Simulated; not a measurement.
Born–Oppenheimer molecular dynamics of CH3Cl + H3N (9 atoms, charge 0, multiplicity 1). It goes on from the last frame of an earlier run, with new velocities.

Theory: RKS PBE-D4/cc-pVDZ.

```yaml
ensemble: NVT, Langevin thermostat
time_step: 1 fs
steps_asked: 150
set_temperature: 500 K
friction: 0.001 /fs
masses: H 3.016 u
seed: 914909
```

First frame:

```xyz
9
Properties=species:S:1:pos:R:3
N 0.217 -0.016 -1.708
H 0.823 -0.610 -1.157
H -0.327 -0.730 -2.217
H 0.865 0.352 -2.429
C -0.379 0.322 1.572
Cl 0.648 -1.181 1.593
H -0.524 0.602 0.536
H 0.147 1.050 2.173
H -1.338 0.038 2.047
```

Problem. What does the run give?

Solution. All steps were run.

```
steps done                                               : 150
time covered                                             : 150 fs
mean temperature over the second half                    : 264 K
spread of the potential energy over the second half      : 5.7 meV per atom
mean potential energy of the second half above the start : 24.7 meV per atom
```

The mean temperature of the second half is 47 % below the set value. A run of 0.15 ps of so small a system gives no equilibrium averages.

Problem. What happens to the structure?

Solution. The same pairs are bonded in the first frame and the last. Pairs count as bonded within 1.25 times the sum of covalent radii (0.12 Å more for H–H). This is one draw of velocities; another would differ in detail.

Problem. How do temperature and energy run in time?

Solution. 
```csv
time (fs),T (K),potential energy less start (eV)
0.0,444,0.000
7.0,346,0.145
14.0,305,0.184
21.0,341,0.126
28.0,243,0.213
35.0,293,0.152
42.0,286,0.178
49.0,220,0.275
56.0,347,0.141
63.0,300,0.177
70.0,185,0.319
77.0,258,0.213
84.0,274,0.224
91.0,244,0.268
98.0,242,0.281
105.0,261,0.250
112.0,321,0.168
119.0,264,0.221
126.0,232,0.245
133.0,275,0.192
140.0,290,0.182
147.0,251,0.205
```

Time of the run: 96 s on 1 thread of Intel(R) Xeon(R) 6975P-C (Granite Rapids), with other jobs on the host, peak memory 0.12 GiB.
